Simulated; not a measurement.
The input, for the program:

```yaml
crystal:
  periodic: [false, false, false]
  atoms:
    - {symbol: O, position_ang: [0.000000, -0.144299, 1.624079]}
    - {symbol: N, position_ang: [0.000000, 0.380867, 0.555568]}
    - {symbol: Si, position_ang: [0.000000, -0.153981, -1.144069]}
    - {symbol: H, position_ang: [0.000000, 1.288393, -1.621334]}
basis:
  gaussian: {orbitals: def2-SVP}
magnetization: {spin_polarized: true, initial_magnetization: 4}
hamiltonian: {xc: {name: r2SCAN}}
correlation: {method: ccsd, electrons: outside_noble_gas}
scf: {omitted_lower_state_checks: [cluster_reference]}
```

```sh
$ dft run in.yaml --threads 1 --pin off --events-out ev --progress --plain --max-ram 2393MiB
```

Question: Roughly how long does this take on 1 thread of Arm Neoverse V2, shared host, and how much host memory?

Answer: 3.5 s wall and 0.11 GiB.

```
these checks for a lower state are left out or cut short: cluster_reference
489 factors; integrals over basis functions are off by at most 1.1e-3 eV
mean field evaluation 1: about -11414.7733 eV, gradient 2.0e1 eV
mean field evaluation 2: about -11414.7728 eV, gradient 2.0e1 eV
mean field evaluation 4: about -11416.7651 eV, gradient 4.0e0 eV
mean field evaluation 8: about -11416.8560 eV, gradient 1.4e-1 eV
mean field evaluation 16: about -11416.8546 eV, gradient 2.4e-4 eV
mean field -11416.85464980 eV, -419.5616697580 hartree, gradient 3.2e-6 eV, S^2 6.010651; 0 other end points of the search recorded, 0 dependent functions left out
7 core orbitals not correlated: weight in the atoms' cores, before any rotation towards them, 1.000 or more for the frozen orbitals, at most 0.000 for the correlated occupied ones
reference -11385.95241280 eV, -418.4260334948 hartree; 10, 6 occupied and 34, 38 virtual orbitals, 489 factors
second order -10.57913251 eV of doubles, -0.34209835 eV of singles
cycle   1  -10.60112906 eV  change    3.2e-1 eV  update   8.7e-2
cycle   2  -10.93495861 eV  change   -3.3e-1 eV  update   3.0e-2
cycle   3  -11.01937201 eV  change   -8.4e-2 eV  update   1.1e-2
cycle   4  -11.02290513 eV  change   -3.5e-3 eV  update   4.4e-3
cycle   5  -11.02290979 eV  change   -4.7e-6 eV  update   1.8e-3
cycle   6  -11.02307599 eV  change   -1.7e-4 eV  update   7.7e-4
cycle   7  -11.02306916 eV  change    6.8e-6 eV  update   3.7e-4
cycle   8  -11.02318841 eV  change   -1.2e-4 eV  update   1.6e-4
cycle   9  -11.02320434 eV  change   -1.6e-5 eV  update   6.8e-5
cycle  10  -11.02318493 eV  change    1.9e-5 eV  update   2.5e-5
cycle  11  -11.02319781 eV  change   -1.3e-5 eV  update   1.3e-5
Total energy: -11396.97561062 eV, -418.8311285427 hartree
Checks for a lower state left out: cluster_reference
```
